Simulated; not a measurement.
The same path of CH6Si (8 atoms, charge 0, multiplicity 1) was run 3 times with different band settings. Lost on the way: Si1–C2, Si1–H6. Made: C2–H6.

Level of theory: RKS PBE0-D4/6-31G*.

Relaxed end points:

```xyz
8
Properties=species:S:1:pos:R:3
Si 0.380 0.011 0.051
C 0.873 -0.012 1.866
H -0.006 -0.126 2.509
H 1.554 -0.844 2.075
H 1.379 0.917 2.146
H 1.579 0.162 -0.823
H -0.545 1.146 -0.234
H -0.312 -1.255 -0.328
```

```xyz
8
Properties=species:S:1:pos:R:3
Si 0.151 0.016 -0.914
C 1.211 0.014 1.762
H 0.155 -0.178 1.951
H 1.821 -0.793 2.172
H 1.503 0.979 2.179
H 1.451 0.052 0.672
H -0.745 1.053 -0.241
H -0.645 -1.143 -0.319
```

Common settings: spring 5.0 eV/Å²; optimiser quadratic models (default); force threshold 0.05 eV/Å; iteration limit 60; end points relaxed.

| run | movable images | climbing image | start path |
| --- | --- | --- | --- |
| 1 | 7 | yes | through a guess of the saddle point |
| 2 | 7 | yes | straight line |
| 3 | 6 | no | through a guess of the saddle point |

Q: What does each run give, and how far can it be trusted?

A: Run 1: converged after 13 iterations, highest image 3.106 eV above the first end. A vibrational analysis at the climbing image gives one clearly imaginary mode, 1239i cm⁻¹: a first-order saddle point.
Run 2: converged after 7 iterations, highest image 3.106 eV above the first end. Another band between the same ends (7 images) ends at a top of the same energy, where a vibrational analysis finds 1 clearly imaginary mode.
Run 3: converged after 7 iterations, highest image 3.018 eV above the first end. Neighbouring images differ by up to 1.3 eV, so the band resolves the path poorly. No image climbed, so the highest image needn't sit at the top of the path.
The orbitals stay closed-shell, which can raise the energy where a bond breaks towards radicals; this wasn't checked here.

Wall times: PBE0-D4/6-31G* relaxation (2 runs, 8 atoms), 7.6 to 10 s each; PBE0-D4/6-31G* vibrational analysis, 44 s; PBE0-D4/6-31G* path search (3 runs, 8 atoms), 60 s to 1.9 min each. They ran on one thread of Arm Neoverse V1. Launch command: `dft run input.yaml --threads 1 --pin off --max-ram 2048MiB --backend cpu --events-out ev --progress --plain --runs-dir out`. This isn't a like-for-like benchmark. The hosts were shared, and the program was a development build.
